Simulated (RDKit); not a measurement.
Input file for RDKit: UFF on CH2O (SMILES C=O).

```python
from rdkit import Chem
from rdkit.Chem import AllChem, rdDetermineBonds

blocks = [
'''4

C     0.26944138   -0.48795382    0.03556036
O    -0.75616649   -0.43795135    0.66527454
H     0.28103931   -0.83152299   -1.01292751
H     1.23531981   -0.19306140    0.47969354
''',
]
mol = None
for b in blocks:
    f = Chem.MolFromXYZBlock(b)
    rdDetermineBonds.DetermineBonds(f, charge=0)
    mol = f if mol is None else Chem.CombineMols(mol, f)
Chem.SanitizeMol(mol)
print(Chem.MolToSmiles(Chem.RemoveHs(mol)))
ff = AllChem.UFFGetMoleculeForceField(mol, vdwThresh=100.0, ignoreInterfragInteractions=False)
e = ff.CalcEnergy()
print(f'UFF energy {e:.6f} kcal/mol')
```

Output:

```
C=O
UFF energy 0.615977 kcal/mol
```

The run finished.

Cost: very roughly 0.11 core-seconds.
